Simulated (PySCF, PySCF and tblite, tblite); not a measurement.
# C₄H₆O₂: conformers and averaged spectra, part 2 of 4

PySCF and tblite. Atoms count from 0. The steps go on from the part before.

### Step 8. DFT optimisation, start 5: PBE0-D3(BJ)/def2-SVP

Job settings and geometry (Å):

```
{"job": {"kind": "geom", "xc": "PBE0", "basis": "def2-SVP", "d3": "d3bj", "grid": 1, "maxiter": 40}, "charge": 0, "multiplicity": 1}
O      1.448043     2.106397    -0.492821
C      1.148875     1.136384     0.140302
C      0.833625    -0.214540    -0.444257
C     -0.367739    -0.859909     0.246301
C     -1.620417    -0.048341     0.051540
O     -2.435637     0.171808     0.898994
H      1.090250     1.164538     1.246033
H      1.716633    -0.842136    -0.293473
H      0.666868    -0.114073    -1.518362
H     -0.551941    -1.843717    -0.194752
H     -0.186290    -0.994240     1.314216
H     -1.741071     0.337143    -0.979748
```

Log:

```text
step      E/eV     max force
  0     -8323.61963   0.5269
  1     -8323.64997   0.1280
  2     -8323.63880   0.7903
  3     -8323.65210   0.1590
  4     -8323.65219   0.1230
  5     -8323.65124   0.1748
  6     -8323.65281   0.0366
  7     -8323.65282   0.0284
  8     -8323.65258   0.1285
  9     -8323.65276   0.0521
 10     -8323.65276   0.0153
```

It took 42 s on 1 thread of Arm Neoverse V2, shared host; peak memory 0.47 GiB.

The energy fell by 0.033 eV, and the atoms moved 0.11 Å (root mean square).

### Step 9. DFT optimisation, start 6: PBE0-D3(BJ)/def2-SVP

Job settings and geometry (Å):

```
{"job": {"kind": "geom", "xc": "PBE0", "basis": "def2-SVP", "d3": "d3bj", "grid": 1, "maxiter": 40}, "charge": 0, "multiplicity": 1}
O      2.785971    -0.693911     0.809290
C      1.921722    -0.050021     0.290202
C      0.506120     0.059633     0.787772
C     -0.506535    -0.060483    -0.353091
C     -1.920902     0.050445     0.147621
O     -2.786525     0.693788    -0.369785
H      2.115881     0.542305    -0.625612
H      0.408896     1.044875     1.254447
H      0.331332    -0.700121     1.551691
H     -0.332155     0.698785    -1.117548
H     -0.410398    -1.045985    -0.819368
H     -2.112209    -0.539994     1.065208
```

Log:

```text
step      E/eV     max force
  0     -8323.62790   0.5365
  1     -8323.65144   0.3701
  2     -8323.65055   0.2334
  3     -8323.65296   0.1171
  4     -8323.63567   1.3271
  5     -8323.65333   0.1506
  6     -8323.65363   0.2367
  7     -8323.65325   0.3885
  8     -8323.65403   0.2529
  9     -8323.65450   0.0714
 10     -8323.65437   0.1966
 11     -8323.65428   0.1039
 12     -8323.65426   0.0502
 13     -8323.65414   0.0486
 14     -8323.65422   0.0136
```

It took 52 s on 1 thread of Arm Neoverse V2, shared host; peak memory 0.47 GiB.

Gain 0.026 eV; displacement 0.12 Å root mean square.

### Step 10. DFT optimisation, start 7: PBE0-D3(BJ)/def2-SVP

Job settings and geometry (Å):

```
{"job": {"kind": "geom", "xc": "PBE0", "basis": "def2-SVP", "d3": "d3bj", "grid": 1, "maxiter": 40}, "charge": 0, "multiplicity": 1}
O     -2.560285    -0.003434     0.494107
C     -1.589560     0.456597    -0.100288
C     -0.596766    -0.407570    -0.831925
C      0.643954    -0.627316     0.017828
C      1.548371     0.579055     0.041508
O      1.143886     1.737065     0.024438
H     -1.378002     1.539593    -0.090457
H     -0.369555     0.062103    -1.794411
H     -1.078999    -1.369853    -1.037481
H      0.385909    -0.876013     1.052614
H      1.229356    -1.453687    -0.399622
H      2.628214     0.358315     0.099863
```

Log:

```text
step      E/eV     max force
  0     -8323.58683   2.2789
  1     -8323.70161   0.6726
  2     -8323.71836   0.5496
  3     -8323.72197   0.5722
  4     -8323.73340   0.4097
  5     -8323.73875   0.4728
  6     -8323.74345   0.3945
  7     -8323.74900   0.1766
  8     -8323.75027   0.1598
  9     -8323.74655   0.9480
 10     -8323.75191   0.0797
 11     -8323.75276   0.2790
 12     -8323.75343   0.1166
 13     -8323.75408   0.0937
 14     -8323.74771   1.0331
 15     -8323.75473   0.0913
 16     -8323.75580   0.1814
 17     -8323.75588   0.2058
 18     -8323.75627   0.0867
 19     -8323.75678   0.0605
 20     -8323.75708   0.0845
 21     -8323.75739   0.0523
 22     -8323.75766   0.0887
 23     -8323.75800   0.0177
```

Wall time 84 s (1 thread of Arm Neoverse V2, shared host); peak memory 0.47 GiB.

Gain 0.171 eV; displacement 0.30 Å root mean square.

### Step 11. Shieldings, conformer 1: PBE0/pcSseg-1

Job settings and geometry (Å):

```
{"job": {"xc": "PBE0", "basis": "pcSseg-1", "kind": "nmr", "pop": true}, "charge": 0, "multiplicity": 1}
O     -2.175050     1.122077     0.215532
C     -1.785045     0.363242    -0.631255
C     -0.519329    -0.437878    -0.540689
C      0.180705    -0.327543     0.796038
C      1.630744    -0.711889     0.756290
O      2.240003    -0.975749    -0.245772
H     -2.363382     0.221057    -1.580912
H      0.149076    -0.097501    -1.353216
H     -0.748063    -1.484746    -0.806135
H      0.121563     0.709287     1.175792
H     -0.318595    -0.925453     1.578185
H      2.140631    -0.722887     1.754302
```

Log:

```text
coarse grid: 10240 points
cycle   1  E = -305.8206086944  dE =  8.921e-01  |g| = 1.021e+00  |ddm| = 3.028e+00
cycle   2  E = -305.1187697302  dE =  7.018e-01  |g| = 2.157e+00  |ddm| = 3.046e+00
cycle   3  E = -306.0241963338  dE = -9.054e-01  |g| = 1.165e-01  |ddm| = 2.347e+00
cycle   4  E = -306.0264988788  dE = -2.303e-03  |g| = 7.171e-02  |ddm| = 1.514e-01
cycle   5  E = -306.0277226844  dE = -1.224e-03  |g| = 1.078e-02  |ddm| = 6.388e-02
cycle   6  E = -306.0277458771  dE = -2.319e-05  |g| = 3.243e-03  |ddm| = 8.113e-03
cycle   7  E = -306.0277479312  dE = -2.054e-06  |g| = 9.063e-04  |ddm| = 4.176e-03
final grid: 99480 points
cycle   8  E = -306.0839511402  dE =  1.181e-06  |g| = 1.429e-02  |ddm| = 2.152e-02
cycle   9  E = -306.0838370710  dE =  1.141e-04  |g| = 2.857e-02  |ddm| = 2.994e-02
cycle  10  E = -306.0839891645  dE = -1.521e-04  |g| = 1.241e-03  |ddm| = 2.124e-02
cycle  11  E = -306.0839895102  dE = -3.458e-07  |g| = 1.617e-04  |ddm| = 1.100e-03
cycle  12  E = -306.0839895156  dE = -5.347e-09  |g| = 5.973e-05  |ddm| = 2.136e-04
cycle  13  E = -306.0839895164  dE = -8.215e-10  |g| = 9.208e-06  |ddm| = 5.460e-05
converged SCF energy = -306.0839895164

GIAO shielding tensors (ppm)
atom      isotropic    diamagn.    paramagn.     s11        s22        s33       span
  0 O     -353.069     401.250    -754.319   -980.329   -459.748    380.870   1361.199
  1 C      -18.948     246.283    -265.231   -117.821    -34.603     95.580    213.401
  2 C      145.785     253.403    -107.618    114.397    144.119    178.839     64.442
  3 C      145.789     253.411    -107.622    114.406    144.115    178.846     64.440
  4 C      -18.941     246.253    -265.194   -117.817    -34.605     95.598    213.416
  5 O     -353.052     401.293    -754.345   -980.322   -459.736    380.903   1361.225
  6 H       21.356      26.420      -5.065     19.343     19.837     24.887      5.545
  7 H       28.227      31.648      -3.421     25.171     27.570     31.941      6.769
  8 H       28.983      30.893      -1.910     25.510     27.879     33.558      8.048
  9 H       28.229      31.642      -3.412     25.172     27.573     31.943      6.770
 10 H       28.984      30.884      -1.900     25.512     27.881     33.559      8.047
 11 H       21.358      26.403      -5.045     19.345     19.838     24.889      5.544
```

Run time: 8.1 s. Hardware: 1 thread of Arm Neoverse V2, shared host; peak memory 0.66 GiB.

This run: HOMO -7.70 eV, LUMO -0.81 eV; dipole 1.20 D.

### Step 12. Single-point energy, conformer 1: PBE0/def2-TZVP

Changed since step 11:

```diff
@@ -1,2 +1,2 @@
-{"job": {"xc": "PBE0", "basis": "pcSseg-1", "kind": "nmr", "pop": true}, "charge": 0, "multiplicity": 1}
+{"job": {"xc": "PBE0", "basis": "def2-TZVP", "kind": "sp"}, "charge": 0, "multiplicity": 1}
 O     -2.175050     1.122077     0.215532
```

Log:

```text
coarse grid: 10240 points
cycle   1  E = -306.0288502263  dE =  8.899e-01  |g| = 1.041e+00  |ddm| = 2.627e+00
cycle   2  E = -305.2690643399  dE =  7.598e-01  |g| = 2.239e+00  |ddm| = 5.996e+00
cycle   3  E = -306.2382840802  dE = -9.692e-01  |g| = 1.219e-01  |ddm| = 5.071e+00
cycle   4  E = -306.2406191958  dE = -2.335e-03  |g| = 7.860e-02  |ddm| = 1.615e-01
cycle   5  E = -306.2420708848  dE = -1.452e-03  |g| = 1.165e-02  |ddm| = 5.639e-02
cycle   6  E = -306.2420985947  dE = -2.771e-05  |g| = 3.335e-03  |ddm| = 1.210e-02
cycle   7  E = -306.2421007665  dE = -2.172e-06  |g| = 9.828e-04  |ddm| = 6.966e-03
final grid: 99480 points
cycle   8  E = -306.2328981250  dE = -2.912e-05  |g| = 1.331e-02  |ddm| = 4.444e-02
cycle   9  E = -306.2328003013  dE =  9.782e-05  |g| = 2.656e-02  |ddm| = 2.780e-02
cycle  10  E = -306.2329304517  dE = -1.302e-04  |g| = 1.399e-03  |ddm| = 2.231e-02
cycle  11  E = -306.2329308591  dE = -4.073e-07  |g| = 2.597e-04  |ddm| = 1.959e-03
cycle  12  E = -306.2329308744  dE = -1.539e-08  |g| = 7.149e-05  |ddm| = 2.434e-04
cycle  13  E = -306.2329308756  dE = -1.130e-09  |g| = 1.409e-05  |ddm| = 7.755e-05
cycle  14  E = -306.2329308756  dE = -4.263e-11  |g| = 3.540e-06  |ddm| = 1.360e-05
converged SCF energy = -306.2329308756
```

Run time: 7.8 s. Hardware: 1 thread of Arm Neoverse V2, shared host; peak memory 0.9 GiB.

Key values: HOMO -7.70 eV, LUMO -0.87 eV; dipole 1.21 D.

### Step 13. Shieldings, conformer 2: PBE0/pcSseg-1

Job settings and geometry (Å):

```
{"job": {"xc": "PBE0", "basis": "pcSseg-1", "kind": "nmr", "pop": false}, "charge": 0, "multiplicity": 1}
O     -1.040723    -0.528787     1.713949
C     -1.479324    -0.550412     0.595935
C     -0.691082    -0.173786    -0.629348
C      0.763880     0.102224    -0.321163
C      1.538716    -1.151860    -0.018055
O      1.099783    -2.263335    -0.141764
H     -2.542363    -0.846707     0.401545
H     -1.189846     0.701380    -1.082302
H     -0.796291    -0.994492    -1.358978
H      1.274075     0.602712    -1.163464
H      0.869418     0.779434     0.542988
H      2.592990    -0.984766     0.323205
```

Log:

```text
coarse grid: 10240 points
cycle   1  E = -305.8182118748  dE =  8.944e-01  |g| = 1.020e+00  |ddm| = 3.016e+00
cycle   2  E = -305.0978964103  dE =  7.203e-01  |g| = 2.172e+00  |ddm| = 3.197e+00
cycle   3  E = -306.0227217792  dE = -9.248e-01  |g| = 1.173e-01  |ddm| = 2.512e+00
cycle   4  E = -306.0249752682  dE = -2.253e-03  |g| = 7.425e-02  |ddm| = 1.512e-01
cycle   5  E = -306.0262839356  dE = -1.309e-03  |g| = 1.035e-02  |ddm| = 6.515e-02
cycle   6  E = -306.0263048366  dE = -2.090e-05  |g| = 3.036e-03  |ddm| = 7.858e-03
cycle   7  E = -306.0263065980  dE = -1.761e-06  |g| = 1.083e-03  |ddm| = 4.349e-03
final grid: 99480 points
cycle   8  E = -306.0841952055  dE =  2.788e-06  |g| = 1.468e-02  |ddm| = 2.430e-02
cycle   9  E = -306.0840756286  dE =  1.196e-04  |g| = 2.931e-02  |ddm| = 3.092e-02
cycle  10  E = -306.0842351608  dE = -1.595e-04  |g| = 1.277e-03  |ddm| = 2.153e-02
cycle  11  E = -306.0842355335  dE = -3.727e-07  |g| = 1.568e-04  |ddm| = 1.244e-03
cycle  12  E = -306.0842355385  dE = -4.999e-09  |g| = 5.967e-05  |ddm| = 2.675e-04
cycle  13  E = -306.0842355392  dE = -6.944e-10  |g| = 2.467e-05  |ddm| = 5.899e-05
converged SCF energy = -306.0842355392

GIAO shielding tensors (ppm)
atom      isotropic    diamagn.    paramagn.     s11        s22        s33       span
  0 O     -351.652     402.480    -754.132   -975.185   -461.767    381.997   1357.182
  1 C      -17.888     247.127    -265.015   -117.288    -33.026     96.648    213.936
  2 C      146.186     254.306    -108.120    117.051    140.271    181.236     64.185
  3 C      146.267     253.077    -106.809    117.357    140.569    180.876     63.518
  4 C      -17.951     247.103    -265.054   -117.289    -33.141     96.577    213.866
  5 O     -350.941     400.826    -751.767   -973.619   -461.944    382.741   1356.360
  6 H       21.465      26.854      -5.389     19.536     20.041     24.817      5.281
  7 H       29.242      31.104      -1.862     25.714     28.176     33.838      8.124
  8 H       28.276      31.122      -2.846     24.799     27.897     32.133      7.334
  9 H       29.264      30.580      -1.316     25.745     28.173     33.873      8.128
 10 H       28.310      31.704      -3.394     24.888     27.873     32.168      7.280
 11 H       21.449      26.635      -5.186     19.517     20.033     24.799      5.282
```

Run time: 7.1 s. Hardware: 1 thread of Arm Neoverse V2, shared host; peak memory 0.67 GiB.

Key values: HOMO -7.60 eV, LUMO -0.67 eV; dipole 3.66 D.

### Step 14. Single-point energy, conformer 2: PBE0/def2-TZVP

Changed since step 13:

```diff
@@ -1,2 +1,2 @@
-{"job": {"xc": "PBE0", "basis": "pcSseg-1", "kind": "nmr", "pop": false}, "charge": 0, "multiplicity": 1}
+{"job": {"xc": "PBE0", "basis": "def2-TZVP", "kind": "sp"}, "charge": 0, "multiplicity": 1}
 O     -1.040723    -0.528787     1.713949
```

Log:

```text
coarse grid: 10240 points
cycle   1  E = -306.0267431462  dE =  8.920e-01  |g| = 1.040e+00  |ddm| = 2.655e+00
cycle   2  E = -305.2403589812  dE =  7.864e-01  |g| = 2.261e+00  |ddm| = 7.179e+00
cycle   3  E = -306.2371539448  dE = -9.968e-01  |g| = 1.225e-01  |ddm| = 6.229e+00
cycle   4  E = -306.2393877152  dE = -2.234e-03  |g| = 8.203e-02  |ddm| = 1.677e-01
cycle   5  E = -306.2409633717  dE = -1.576e-03  |g| = 1.138e-02  |ddm| = 6.489e-02
cycle   6  E = -306.2409897385  dE = -2.637e-05  |g| = 2.936e-03  |ddm| = 1.489e-02
cycle   7  E = -306.2409913152  dE = -1.577e-06  |g| = 1.142e-03  |ddm| = 7.677e-03
final grid: 99480 points
cycle   8  E = -306.2330260139  dE = -3.031e-05  |g| = 1.329e-02  |ddm| = 5.235e-02
cycle   9  E = -306.2329303024  dE =  9.571e-05  |g| = 2.634e-02  |ddm| = 3.128e-02
cycle  10  E = -306.2330581328  dE = -1.278e-04  |g| = 1.527e-03  |ddm| = 2.371e-02
cycle  11  E = -306.2330586238  dE = -4.910e-07  |g| = 2.628e-04  |ddm| = 2.571e-03
cycle  12  E = -306.2330586393  dE = -1.552e-08  |g| = 7.090e-05  |ddm| = 3.669e-04
cycle  13  E = -306.2330586402  dE = -8.420e-10  |g| = 3.436e-05  |ddm| = 7.793e-05
cycle  14  E = -306.2330586403  dE = -1.835e-10  |g| = 1.459e-05  |ddm| = 4.521e-05
converged SCF energy = -306.2330586403
```

It took 8.2 s on 1 thread of Arm Neoverse V2, shared host; peak memory 0.91 GiB.

In short: HOMO -7.60 eV, LUMO -0.73 eV; dipole 3.65 D.

### Step 15. Shieldings, conformer 3: PBE0/pcSseg-1

Job settings and geometry (Å):

```
{"job": {"xc": "PBE0", "basis": "pcSseg-1", "kind": "nmr", "pop": false}, "charge": 0, "multiplicity": 1}
O     -2.111109     0.833060    -1.321190
C     -1.907220    -0.002508    -0.483300
C     -0.581307    -0.222614     0.193115
C      0.542256     0.625268    -0.380058
C      1.755658     0.637467     0.505045
O      2.871466     0.372304     0.151456
H     -2.728535    -0.682868    -0.135559
H     -0.348929    -1.301800     0.149300
H     -0.741166    -0.014497     1.269595
H      0.836554     0.288810    -1.384490
H      0.180250     1.664850    -0.477697
H      1.546796     0.927321     1.572499
```

Log:

```text
coarse grid: 10240 points
cycle   1  E = -305.8102233923  dE =  8.901e-01  |g| = 1.030e+00  |ddm| = 3.014e+00
cycle   2  E = -305.0267697104  dE =  7.835e-01  |g| = 2.247e+00  |ddm| = 3.164e+00
cycle   3  E = -306.0189867951  dE = -9.922e-01  |g| = 1.236e-01  |ddm| = 2.476e+00
cycle   4  E = -306.0214941509  dE = -2.507e-03  |g| = 7.852e-02  |ddm| = 1.614e-01
cycle   5  E = -306.0229609697  dE = -1.467e-03  |g| = 1.174e-02  |ddm| = 6.813e-02
cycle   6  E = -306.0229874600  dE = -2.649e-05  |g| = 4.232e-03  |ddm| = 9.692e-03
cycle   7  E = -306.0229903680  dE = -2.908e-06  |g| = 1.982e-03  |ddm| = 4.674e-03
final grid: 99480 points
cycle   8  E = -306.0801016171  dE =  9.317e-06  |g| = 1.584e-02  |ddm| = 1.991e-02
cycle   9  E = -306.0799512987  dE =  1.503e-04  |g| = 3.247e-02  |ddm| = 3.402e-02
cycle  10  E = -306.0801480553  dE = -1.968e-04  |g| = 1.236e-03  |ddm| = 2.408e-02
cycle  11  E = -306.0801483992  dE = -3.439e-07  |g| = 1.850e-04  |ddm| = 1.109e-03
cycle  12  E = -306.0801484060  dE = -6.744e-09  |g| = 8.086e-05  |ddm| = 2.462e-04
cycle  13  E = -306.0801484071  dE = -1.098e-09  |g| = 3.475e-05  |ddm| = 7.108e-05
cycle  14  E = -306.0801484073  dE = -2.208e-10  |g| = 8.695e-06  |ddm| = 3.050e-05
converged SCF energy = -306.0801484073

GIAO shielding tensors (ppm)
atom      isotropic    diamagn.    paramagn.     s11        s22        s33       span
  0 O     -359.429     399.812    -759.242   -992.947   -466.713    381.371   1374.317
  1 C      -17.154     246.386    -263.540   -116.399    -30.469     95.406    211.805
  2 C      144.423     254.084    -109.660    115.186    140.604    177.479     62.293
  3 C      145.264     250.803    -105.540    121.444    135.736    178.611     57.168
  4 C      -19.117     248.108    -267.225   -118.834    -25.418     86.900    205.733
  5 O     -383.966     395.863    -779.828  -1016.040   -470.095    334.238   1350.279
  6 H       21.311      26.344      -5.033     19.591     19.665     24.678      5.087
  7 H       28.899      31.567      -2.668     25.059     28.394     33.245      8.186
  8 H       28.677      31.302      -2.625     25.831     27.805     32.394      6.564
  9 H       29.239      31.308      -2.069     26.461     27.940     33.316      6.855
 10 H       28.606      30.441      -1.835     25.944     27.329     32.545      6.600
 11 H       21.647      27.803      -6.156     19.403     20.448     25.091      5.688
```

Wall time 7.2 s (1 thread of Arm Neoverse V2, shared host); peak memory 0.67 GiB.

In short: HOMO -7.58 eV, LUMO -0.98 eV; dipole 3.14 D.

### Step 16. Single-point energy, conformer 3: PBE0/def2-TZVP

Changed since step 15:

```diff
@@ -1,2 +1,2 @@
-{"job": {"xc": "PBE0", "basis": "pcSseg-1", "kind": "nmr", "pop": false}, "charge": 0, "multiplicity": 1}
+{"job": {"xc": "PBE0", "basis": "def2-TZVP", "kind": "sp"}, "charge": 0, "multiplicity": 1}
 O     -2.111109     0.833060    -1.321190
```

Log:

```text
coarse grid: 10240 points
cycle   1  E = -306.0203190863  dE =  8.864e-01  |g| = 1.049e+00  |ddm| = 2.618e+00
cycle   2  E = -305.1742145332  dE =  8.461e-01  |g| = 2.330e+00  |ddm| = 5.884e+00
cycle   3  E = -306.2341844780  dE = -1.060e+00  |g| = 1.305e-01  |ddm| = 4.941e+00
cycle   4  E = -306.2368110797  dE = -2.627e-03  |g| = 8.575e-02  |ddm| = 1.799e-01
cycle   5  E = -306.2385416125  dE = -1.731e-03  |g| = 1.266e-02  |ddm| = 6.122e-02
cycle   6  E = -306.2385719640  dE = -3.035e-05  |g| = 4.986e-03  |ddm| = 1.353e-02
cycle   7  E = -306.2385757641  dE = -3.800e-06  |g| = 2.487e-03  |ddm| = 8.156e-03
final grid: 99480 points
cycle   8  E = -306.2301710932  dE = -1.910e-05  |g| = 1.528e-02  |ddm| = 4.995e-02
cycle   9  E = -306.2300317471  dE =  1.393e-04  |g| = 3.137e-02  |ddm| = 3.354e-02
cycle  10  E = -306.2302133014  dE = -1.816e-04  |g| = 1.399e-03  |ddm| = 2.629e-02
cycle  11  E = -306.2302137118  dE = -4.104e-07  |g| = 2.864e-04  |ddm| = 1.933e-03
cycle  12  E = -306.2302137287  dE = -1.694e-08  |g| = 1.057e-04  |ddm| = 2.665e-04
cycle  13  E = -306.2302137305  dE = -1.804e-09  |g| = 4.443e-05  |ddm| = 1.096e-04
cycle  14  E = -306.2302137309  dE = -3.597e-10  |g| = 1.082e-05  |ddm| = 4.805e-05
converged SCF energy = -306.2302137309
```

It took 7.6 s on 1 thread of Arm Neoverse V2, shared host; peak memory 0.91 GiB.

This run: HOMO -7.60 eV, LUMO -1.03 eV; dipole 3.07 D.

### Step 17. Shieldings, conformer 4: PBE0/pcSseg-1

Job settings and geometry (Å):

```
{"job": {"xc": "PBE0", "basis": "pcSseg-1", "kind": "nmr", "pop": false}, "charge": 0, "multiplicity": 1}
O     -2.798041     0.140321     0.112297
C     -1.634697     0.414467    -0.006808
C     -0.643181    -0.424885    -0.771030
C      0.679968    -0.606227    -0.041588
C      1.557388     0.615380    -0.039014
O      1.288110     1.646668    -0.594742
H     -1.212352     1.345193     0.452139
H     -0.451437     0.099990    -1.723756
H     -1.121601    -1.387084    -1.001744
H      0.541546    -0.929715     1.006474
H      1.274834    -1.416372    -0.501249
H      2.521470     0.500172     0.522182
```

Log:

```text
coarse grid: 10240 points
cycle   1  E = -305.8134965632  dE =  8.824e-01  |g| = 1.025e+00  |ddm| = 3.001e+00
cycle   2  E = -305.0803168818  dE =  7.332e-01  |g| = 2.193e+00  |ddm| = 2.994e+00
cycle   3  E = -306.0191773519  dE = -9.389e-01  |g| = 1.275e-01  |ddm| = 2.330e+00
cycle   4  E = -306.0220517523  dE = -2.874e-03  |g| = 7.468e-02  |ddm| = 1.589e-01
cycle   5  E = -306.0233659933  dE = -1.314e-03  |g| = 1.200e-02  |ddm| = 6.491e-02
cycle   6  E = -306.0233889227  dE = -2.293e-05  |g| = 6.116e-03  |ddm| = 9.653e-03
cycle   7  E = -306.0233952091  dE = -6.286e-06  |g| = 2.278e-03  |ddm| = 5.815e-03
final grid: 99480 points
cycle   8  E = -306.0801598192  dE =  7.786e-06  |g| = 1.609e-02  |ddm| = 2.001e-02
cycle   9  E = -306.0800071447  dE =  1.527e-04  |g| = 3.276e-02  |ddm| = 3.254e-02
cycle  10  E = -306.0802080288  dE = -2.009e-04  |g| = 1.290e-03  |ddm| = 2.266e-02
cycle  11  E = -306.0802083962  dE = -3.674e-07  |g| = 1.881e-04  |ddm| = 1.050e-03
cycle  12  E = -306.0802084043  dE = -8.061e-09  |g| = 4.739e-05  |ddm| = 2.461e-04
cycle  13  E = -306.0802084048  dE = -4.837e-10  |g| = 1.421e-05  |ddm| = 4.750e-05
converged SCF energy = -306.0802084048

GIAO shielding tensors (ppm)
atom      isotropic    diamagn.    paramagn.     s11        s22        s33       span
  0 O     -383.787     395.460    -779.247  -1026.177   -465.957    340.774   1366.952
  1 C      -19.924     249.448    -269.372   -114.323    -37.985     92.536    206.859
  2 C      147.348     250.751    -103.404    129.929    130.391    181.723     51.794
  3 C      143.663     253.852    -110.189    112.194    137.904    180.890     68.696
  4 C      -19.692     247.734    -267.426   -119.605    -34.812     95.340    214.945
  5 O     -362.170     401.252    -763.421  -1000.413   -465.434    379.338   1379.751
  6 H       21.717      29.186      -7.469     19.493     20.530     25.128      5.635
  7 H       28.322      29.963      -1.641     25.114     28.006     31.846      6.731
  8 H       29.428      30.453      -1.024     25.444     28.931     33.910      8.467
  9 H       28.768      31.330      -2.562     25.815     27.898     32.591      6.776
 10 H       28.621      30.118      -1.497     25.380     27.604     32.878      7.498
 11 H       21.297      26.864      -5.566     19.628     19.796     24.468      4.840
```

Wall time 6.9 s (1 thread of Arm Neoverse V2, shared host); peak memory 0.67 GiB.

Key values: HOMO -7.44 eV, LUMO -1.03 eV; dipole 3.78 D.

[end of part 2 of 4]
